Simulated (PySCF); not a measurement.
Dissociation curve of CHF₃, SMILES C(F)(F)F. The C1–F5 bond (C1 also carries F, F, H; F5 carries nothing else) is pulled apart rigidly from the PBE0/def2-TZVP optimised geometry.

Computed with: RKS-BP86/6-31G* = restricted BP86/6-31G*, spherical d run with PySCF; UKS-B3LYP/3-21G = unrestricted B3LYP/3-21G run with PySCF 2.14.0; RMP2/3-21G = restricted MP2 (frozen core)/3-21G run with PySCF 2.14.0; UCCSD(T) = PySCF 2.14.0 with CCSD(T) on UHF/6-31G, 4 core orbitals frozen.

Energies relative to the lowest point of each curve near equilibrium, in kcal/mol; the last columns give the difference from UCCSD(T):

| R / Å | RKS-BP86/6-31G* | UKS-B3LYP/3-21G | RMP2/3-21G | UCCSD(T) | RKS-BP86/6-31G* − UCCSD(T) | UKS-B3LYP/3-21G − UCCSD(T) | RMP2/3-21G − UCCSD(T) |
|---|---|---|---|---|---|---|---|
| 1.07 | 69.8 | 82.6 | 87.8 | 93.3 | -23.5 | -10.7 | -5.5 |
| 1.14 | 33.6 | 41.3 | 44.5 | 50.1 | -16.6 | -8.8 | -5.6 |
| 1.19 | 17.7 | 22.8 | 24.8 | 29.8 | -12.1 | -7.0 | -5.0 |
| 1.27 | 4.1 | 6.2 | 6.9 | 10.2 | -6.1 | -4.0 | -3.3 |
| 1.30 | 1.7 | 2.9 | 3.4 | 5.9 | -4.2 | -3.0 | -2.5 |
| 1.33 | 0.4 | 1.0 | 1.2 | 2.9 | -2.6 | -1.9 | -1.7 |
| 1.37 | 0.0 | 0.0 | 0.0 | 0.7 | -0.7 | -0.7 | -0.7 |
| 1.41 | 0.9 | 0.5 | 0.4 | 0.0 | 0.9 | 0.5 | 0.4 |
| 1.46 | 3.4 | 2.7 | 2.6 | 0.9 | 2.5 | 1.8 | 1.7 |
| 1.55 | 10.3 | 9.6 | 9.8 | 5.9 | 4.4 | 3.7 | 3.9 |
| 1.66 | 21.3 | 21.2 | 22.0 | 15.6 | 5.7 | 5.6 | 6.4 |
| 1.80 | 36.6 | 37.8 | 39.7 | 30.7 | 5.9 | 7.1 | 8.9 |
| 2.01 | 59.0 | 62.9 | 66.1 | 53.7 | 5.2 | 9.2 | 12.4 |
| 2.17 | 74.1 | 80.5 | 84.4 | 69.1 | 5.0 | 11.4 | 15.3 |
| 2.42 | 93.8 | 99.0 | 108.0 | 88.1 | 5.7 | 10.9 | 19.9 |
| 2.69 | 110.1 | 110.4 | 125.4 | 98.4 | 11.7 | 12.0 | 27.0 |
| 2.94 | 121.3 | 116.7 | 133.7 | 101.6 | 19.8 | 15.1 | 32.1 |
| 3.26 | 131.5 | 121.2 | 134.7 | — | — | — | — |
| 3.59 | 138.3 | 123.3 | 127.0 | — | — | — | — |
| 4.02 | 143.3 | 124.2 | 109.5 | — | — | — | — |
| 4.67 | 146.5 | 124.4 | 77.3 | — | — | — | — |

RKS-BP86/6-31G* is furthest from UCCSD(T) at 1.07 (-23.5 kcal/mol, below); its mean absolute difference over the points is 7.8 kcal/mol.

UKS-B3LYP/3-21G is furthest from UCCSD(T) at 2.94 (15.1 kcal/mol, above); its mean absolute difference over the points is 6.7 kcal/mol.

RMP2/3-21G is furthest from UCCSD(T) at 2.94 (32.1 kcal/mol, above); its mean absolute difference over the points is 9.0 kcal/mol.

A dash means that the run gave no value there, or that the column was ended at a point which the program doubted or which failed a test of continuity chosen for this set; such a test can also cut sound points.

The restricted form behind RKS-BP86/6-31G*, RMP2/3-21G keeps the bonding electrons paired and can't separate into open-shell fragments. The unrestricted determinant behind UKS-B3LYP/3-21G is spin-contaminated at 2.17 to 4.67 Å (<S²> up to 1.0, against 0.00 for a pure singlet). The unrestricted determinant behind UCCSD(T) is spin-contaminated at 1.80 to 4.67 Å (<S²> up to 1.0, against 0.00 for a pure singlet).
